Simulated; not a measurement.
Reaction: C3H8O (SMILES CCCO) → CH3 (SMILES [CH3], doublet) + C2H5O (SMILES [CH2]CO, doublet) (the C-C bond breaks)
Each species at its own B3LYP-D3(BJ)/def2-TZVP minimum, one conformer.

Quantity: bond dissociation energy (enthalpy at 298 K, B3LYP-D3(BJ) rigid-rotor harmonic-oscillator terms), in kcal/mol. UHF or UKS for unpaired electrons; spin-orbit terms are left out. CBS(X,Y): correlation extrapolated as X^-3, Hartree-Fock from the larger set. A bracket is a step between two methods taken in the basis named. Functionals run without relativity, which enters their misses. Double hybrids freeze cores in their MP2 part. '+ core + X2C': CCSD(T) terms for core correlation (cc-pwCVTZ) and scalar relativity (cc-pVTZ-DK).

CCSD(T)/CBS(cc-pVTZ,cc-pVQZ) + [CCSDT(Q) - CCSD(T)]/cc-pVDZ + core + X2C gives 90.6 kcal/mol.

Problem. How far off this value is PBE/def2-TZVPD, in which direction, and which of these levels come nearer: r2SCAN/def2-TZVPD, B3LYP/def2-TZVPD, PBE0/def2-TZVPD, wB97M-V/def2-TZVPD, B2PLYP/def2-TZVPD, CCSD(T)/CBS(cc-pVTZ,cc-pVQZ) + core + X2C?

Solution. PBE gives 87.3 kcal/mol, 3.3 kcal/mol below it. Differences of the others: r2SCAN/def2-TZVPD -9.7; B3LYP/def2-TZVPD -8.0; PBE0/def2-TZVPD -4.1; wB97M-V/def2-TZVPD -0.1; B2PLYP/def2-TZVPD -4.6; CCSD(T)/CBS(cc-pVTZ,cc-pVQZ) + core + X2C 0.0 kcal/mol. Nearer than PBE: wB97M-V/def2-TZVPD, CCSD(T)/CBS(cc-pVTZ,cc-pVQZ) + core + X2C.
